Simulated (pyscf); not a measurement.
Thermochemistry of product channels of HO–Si(F)(F)–F + F–CH•–F on the doublet surface, in kcal/mol, from ωB97M-D3(BJ)/def2-TZVP energies (ideal gas, 1 atm, RRHO with modes under 100 cm⁻¹ raised to 100, one conformer, R ln 2 for chiral ones without a mode under 150 cm⁻¹). PySCF, gas phase, ωB97X-D3(BJ)/def2-SVP geometries.

```json
[
 {"products": "F–CH(F)–O–Si(F)(F)–F + H•", "ΔE": "+12.9", "ΔH(298 K)": "+10.5", "ΔG(600 K)": "+22.4", "ΔG(1200 K)": "+32.5"},
 {"products": "•O–Si(F)(F)–F + F–CH₂–F", "ΔE": "+22.5", "ΔH(298 K)": "+23.6", "ΔG(600 K)": "+25.3", "ΔG(1200 K)": "+27.9"},
 {"products": "F–CH(F)–Si(F)(F)–F + OH•", "ΔE": "+52.6", "ΔH(298 K)": "+52.0", "ΔG(600 K)": "+56.8", "ΔG(1200 K)": "+60.8"}
]
```

These are energies of the channels, which say nothing of barriers. Left out: orbital degeneracy and the spin-orbit lowering of OH.
